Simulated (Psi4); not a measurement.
**C2H6Si (SMILES CC[SiH]) at DSD-PBEP86/cc-pVDZ (density fitting for correlation)**

What is the vertical singlet–triplet gap of C2H6Si at DSD-PBEP86/cc-pVDZ (density fitting for correlation)? 

The calculation is run with Psi4 1.11.

### Step 1. The structure to begin with

The species is C2H6Si (9 atoms), meant as a singlet with charge 0. SMILES: `CC[SiH]`. Geometry: relaxed at PBE0-D4/def2-TZVP. This is one conformer, not always the lowest.

Bond lengths: C1–C2 1.523 Å, C2–Si3 1.891 Å, C1–H4 1.094 Å, C1–H5 1.093 Å, C1–H6 1.092 Å, C2–H7 1.095 Å, C2–H8 1.111 Å, Si3–H9 1.532 Å. Some angles: C1–C2–Si3 121.0°, C1–C2–H7 111.7°, C1–C2–H8 109.8°, Si3–C2–H7 110.3°, Si3–C2–H8 97.9°, C2–C1–H4 112.0°, C2–C1–H5 111.1°, C2–C1–H6 111.0°, C2–Si3–H9 94.7°, H7–C2–H8 104.1°.

### Step 2. A single-point energy at DSD-PBEP86/cc-pVDZ (density fitting for correlation)

Contents of input.in:

```
memory 2.2 GB

molecule molecule1 {
  0 1
  C     -0.593600     0.495600    -0.562700
  C      0.423400    -0.563800    -0.158900
  Si     1.475100    -0.358700     1.398700
  H     -1.208900     0.173100    -1.407700
  H     -0.098000     1.423000    -0.860500
  H     -1.258400     0.736300     0.269500
  H      1.051000    -0.864800    -1.004300
  H     -0.103000    -1.497700     0.133400
  H      0.401100     0.410600     2.175300
  units angstrom
  symmetry c1
  no_reorient
  no_com
}

set {
  basis cc-pVDZ
  puream true
  e_convergence 1e-09
  d_convergence 1e-08
  scf_type pk
  dft_radial_points 99
  dft_spherical_points 590
  num_frozen_docc 7
}

E, wfn = energy('dsd-pbep86', return_wfn=True)
```

Command:

```bash
$ psi4 -n 1 input.in input.out
```

input.out:

```text
[...]
  Running in c1 symmetry.
[...]
  Nuclear repulsion =   95.800476581944153
[...]
  Multiplicity = 1
[...]
  Nalpha       = 16
  Nbeta        = 16
[...]
    Number of basis functions: 76
[...]
   @RKS iter   1:  -368.43963888600825   -5.30147e-01   6.00749e-03 DIIS/ADIIS
[...]
   @RKS iter  12:  -368.56284161535893   -1.26761e-11   6.34509e-09 DIIS
[...]
    Orbital Energies [Eh]
    ---------------------
    Doubly Occupied:
       1A    -67.857270     2A    -10.858767     3A    -10.853420
       4A     -5.840656     5A     -4.031050     6A     -4.026854
       7A     -4.024779     8A     -0.938704     9A     -0.778238
      10A     -0.595515    11A     -0.550595    12A     -0.506961
      13A     -0.474900    14A     -0.447393    15A     -0.379428
      16A     -0.285127
[...]
  @RKS Final Energy:  -368.56284161535893
   => Energetics <=
    Nuclear Repulsion Energy =             95.8004765819441531
    One-Electron Energy =                -696.9494032967261319
    Two-Electron Energy =                 242.2446930053899337
    DFT Exchange-Correlation Energy =      -9.6586079059669068
    Empirical Dispersion Energy =           0.0000000000000000
    VV10 Nonlocal Energy =                  0.0000000000000000
    Total Energy =                       -368.5628416153589342
[...]
 Multipole Moments:
 ------------------------------------------------------------------------------------
     Multipole            Electronic (a.u.)      Nuclear  (a.u.)        Total (a.u.)
 ------------------------------------------------------------------------------------
 L = 1.  Multiply by 2.5417464519 to convert [e a0] to [Debye]
 Dipole X            :        -35.1222070           34.7974169           -0.3247901
 Dipole Y            :          9.5562126           -9.5440618            0.0121508
 Dipole Z            :        -27.8631028           27.5104440           -0.3526588
 Magnitude           :                                                    0.4795879
[...]
```

It took 22 s on 1 thread of Intel Xeon Platinum 8259CL at 2.50GHz (Skylake/Cascade Lake), shared host; peak memory 1.5 GiB.

### Step 3. The triplet at the same level

Contents of run.py:

```python
import psi4

psi4.set_memory('2200 MB')
psi4.set_num_threads(1)
psi4.core.set_output_file('output.dat', False)

molecule = psi4.geometry("""
0 3
C     -1.12174143     0.93654827    -1.06334889
C      0.80011004    -1.06542759    -0.30027748
Si     2.78753501    -0.67784476     2.64315993
H     -2.28448991     0.32711159    -2.66016747
H     -0.18519316     2.68908028    -1.62610933
H     -2.37803136     1.39140535     0.50928119
H      1.98610216    -1.63423515    -1.89785195
H     -0.19464179    -2.83024282     0.25208947
H      0.75796915     0.77592155     4.11072124
units au
symmetry c1
no_reorient
no_com
""")

options = {'reference': 'uks', 'puream': True, 'e_convergence': 1e-09, 'd_convergence': 1e-08, 'scf_type': 'pk', 'dft_radial_points': 99, 'dft_spherical_points': 590, 'num_frozen_docc': 7, 'maxiter': 100}
psi4.set_options(options)

result, w = psi4.energy('dsd-pbep86/cc-pVDZ', molecule=molecule, return_wfn=True)
print('E =', round(result, 9))
```

Command:

```bash
$ python run.py
```

output.dat:

```text
[...]
  Running in c1 symmetry.
[...]
  Nuclear repulsion =   95.800476543848518
[...]
  Multiplicity = 3
[...]
  Nalpha       = 17
  Nbeta        = 15
[...]
    Number of basis functions: 76
[...]
   @UKS iter   1:  -368.39057888022160   -4.81087e-01   6.12087e-03 DIIS/ADIIS
[...]
   @UKS iter  15:  -368.52728573465447   -1.25056e-12   4.62243e-09 DIIS
[...]
   @S^2 Observed:                2.003429737E+00
[...]
    Orbital Energies [Eh]
    ---------------------
    Alpha Occupied:
       1A    -67.860006     2A    -10.863117     3A    -10.861824
       4A     -5.847584     5A     -4.041314     6A     -4.038692
       7A     -4.032323     8A     -0.942707     9A     -0.782445
      10A     -0.623776    11A     -0.554889    12A     -0.519852
      13A     -0.479111    14A     -0.449706    15A     -0.389968
      16A     -0.351790    17A     -0.247789
    Alpha Virtual:
      18A      0.088674    19A      0.142745    20A      0.161166
      21A      0.193684    22A      0.197161    23A      0.227363
      24A      0.236267    25A      0.300669    26A      0.359565
[...]
  @UKS Final Energy:  -368.52728573465447
   => Energetics <=
    Nuclear Repulsion Energy =             95.8004765438485180
    One-Electron Energy =                -696.8292494855440964
    Two-Electron Energy =                 242.1584443031561875
    DFT Exchange-Correlation Energy =      -9.6569570961150326
    Empirical Dispersion Energy =           0.0000000000000000
    VV10 Nonlocal Energy =                  0.0000000000000000
    Total Energy =                       -368.5272857346544129
[...]
 Multipole Moments:
 ------------------------------------------------------------------------------------
     Multipole            Electronic (a.u.)      Nuclear  (a.u.)        Total (a.u.)
 ------------------------------------------------------------------------------------
 L = 1.  Multiply by 2.5417464519 to convert [e a0] to [Debye]
 Dipole X            :        -34.7823020           34.7974169            0.0151149
 Dipole Y            :          9.3548744           -9.5440618           -0.1891873
 Dipole Z            :        -27.7987740           27.5104440           -0.2883300
 Magnitude           :                                                    0.3451877
[...]
```

The script printed:

```text
E = -368.720793607
```

Run time: 34 s. Hardware: 1 thread of Intel Xeon Platinum 8259CL at 2.50GHz (Skylake/Cascade Lake), shared host; peak memory 1.5 GiB.

### Step 4. Results

At DSD-PBEP86/cc-pVDZ (density fitting for correlation), 7 core orbitals frozen:

```
                                                         quantity          value
                                            singlet: total energy  -368.76546 Eh
                       singlet: HOMO energy (SCF part's orbitals)       -7.76 eV
                       singlet: LUMO energy (SCF part's orbitals)       -0.43 eV
                     singlet: HOMO–LUMO gap (SCF part's orbitals)        7.33 eV
                                            triplet: total energy  -368.72079 Eh
triplet: HOMO energy (SCF part's orbitals) (highest over α and β)       -6.74 eV
 triplet: LUMO energy (SCF part's orbitals) (lowest over α and β)       -1.24 eV
                                                    triplet: ⟨S²⟩          2.003
                 vertical energy of the triplet above the singlet       1.215 eV
```

At this shape the triplet lies 1.22 eV (28 kcal/mol) above the singlet.
